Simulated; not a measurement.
Input file for the program: R-B2PLYP/def2-TZVPPD on C2H6O (SMILES COC). Files ending in .json are basis or fitting sets from the Basis Set Exchange.

Input:
```yaml
crystal:
  periodic: [false, false, false]
  atoms:
    - {symbol: C, position_ang: [-0.91884892, -0.80732252, 3.66728886]}
    - {symbol: O, position_ang: [-0.07916389, 0.15158716, 2.96169825]}
    - {symbol: C, position_ang: [1.22840797, 0.26529021, 3.59395508]}
    - {symbol: H, position_ang: [-0.98370649, -0.47437597, 4.69983166]}
    - {symbol: H, position_ang: [-0.46926567, -1.79613083, 3.59422944]}
    - {symbol: H, position_ang: [-1.88988333, -0.78751666, 3.19042376]}
    - {symbol: H, position_ang: [1.05763885, 0.54393433, 4.63048741]}
    - {symbol: H, position_ang: [1.76778016, 1.04083453, 3.06641236]}
    - {symbol: H, position_ang: [1.74549039, -0.68968425, 3.51736176]}
basis:
  gaussian:
    orbitals: def2-TZVPPD.json
hamiltonian:
  xc: {name: B2PLYP}
magnetization: {spin_polarized: false}
correlation: {electrons: outside_noble_gas}
scf: {lower_state_search: off}
```

Program output:

```
WARN dft: RAYON_NUM_THREADS=6 ignored (pool sized by the plan → 6); use --threads N
Functional definition: B2PLYP
these checks for a lower state are left out or cut short: stability, starts, cluster_reference, orbital_swaps, neighbouring_geometries, increment
integrals: 0.40 GiB planned
1237 factors; integrals over basis functions are off by at most 1.0e-3 eV
mean field: 1.08 GiB planned
mean field evaluation 1: about -4208.0911 eV, gradient 3.9e1 eV
mean field evaluation 2: about -4208.0910 eV, gradient 3.9e1 eV
mean field evaluation 4: about -4211.2089 eV, gradient 6.6e0 eV
mean field evaluation 8: about -4211.2791 eV, gradient 2.3e-1 eV
mean field evaluation 16: about -4211.2792 eV, gradient 1.7e-5 eV
mean field -4211.27918725 eV, -154.7616556238 hartree, gradient 3.1e-6 eV, S^2 0.000000; 0 other end points of the search recorded, 0 dependent functions left out
3 core orbitals not correlated
reference -4211.27934259 eV, -154.7616613324 hartree; 10, 10 occupied and 203, 203 virtual orbitals, 1237 factors
second order -19.73729167 eV of doubles, -0.00000000 eV of singles
Total energy: -4216.60841134 eV, -154.9575009968 hartree
Checks for a lower state left out: stability, starts, cluster_reference, orbital_swaps, neighbouring_geometries, increment
```

Self-consistency was reached.

Cost: very roughly 6 core-seconds.
